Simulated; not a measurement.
Program: an electronic-structure code.

The input (input.yaml):

```yaml
crystal:
  periodic: [false, false, false]
  atoms:
    - { symbol: C, position_ang: [-0.015015, 1.031589, -0.263183] }
    - { symbol: C, position_ang: [0.176478, -0.452171, -0.114224] }
    - { symbol: S, position_ang: [1.127065, -1.351264, -1.089069] }
    - { symbol: S, position_ang: [-0.741596, -1.085839, 1.240636] }
    - { symbol: H, position_ang: [0.519905, 1.39225, -1.142295] }
    - { symbol: H, position_ang: [-1.079695, 1.2776, -0.358342] }
    - { symbol: H, position_ang: [0.362107, 1.552531, 0.625844] }
    - { symbol: H, position_ang: [-0.349248, -2.364686, 1.100633] }
basis:
  gaussian: { orbitals: "6-31G*" }
hamiltonian:
  xc: pbe0
  dispersion: d4
neb:
  order_check: false
  images: 9
  f_tol: 0.05
  max_iterations: 8
  initial_path: idpp
  spring: { min: 2.0, max: 10.0 }
  final_atoms:
    - { symbol: C, position: [-0.01587931, 1.03216021, -0.26130604] }
    - { symbol: C, position: [0.00841153, -0.46797257, -0.17060267] }
    - { symbol: S, position: [0.05803754, -1.46012152, -1.46522425] }
    - { symbol: S, position: [-0.01590166, -1.01207264, 1.49788711] }
    - { symbol: H, position: [0.8747258, 1.45501577, 0.22063444] }
    - { symbol: H, position: [-0.0404054, 1.34467902, -1.30574334] }
    - { symbol: H, position: [-0.89218732, 1.43670671, 0.26012379] }
    - { symbol: H, position: [0.02319982, -2.32838498, 1.22423096] }
```

Launched with:

```bash
$ dft run input.yaml --threads 1 --pin off --max-ram 2048MiB --backend cpu --events-out ev --progress --plain --runs-dir out
```

Does this input run?

The input was rejected before any iteration.

```
Error: 8 input errors — fix all and re-run
  1. invalid value for `neb.final_atoms`: atom 0 takes position alone, and under basis.gaussian position_ang alone
  2. invalid value for `neb.final_atoms`: atom 1 takes position alone, and under basis.gaussian position_ang alone
  3. invalid value for `neb.final_atoms`: atom 2 takes position alone, and under basis.gaussian position_ang alone
  4. invalid value for `neb.final_atoms`: atom 3 takes position alone, and under basis.gaussian position_ang alone
  5. invalid value for `neb.final_atoms`: atom 4 takes position alone, and under basis.gaussian position_ang alone
  6. invalid value for `neb.final_atoms`: atom 5 takes position alone, and under basis.gaussian position_ang alone
  7. invalid value for `neb.final_atoms`: atom 6 takes position alone, and under basis.gaussian position_ang alone
  8. invalid value for `neb.final_atoms`: atom 7 takes position alone, and under basis.gaussian position_ang alone
```

Timing: the PBE0-D4/6-31G* path search behind this (8 atoms in its input) lasted 0.03 s of wall time on one thread of Intel Xeon at 2.7 GHz. The host was shared, and the program was a development build.
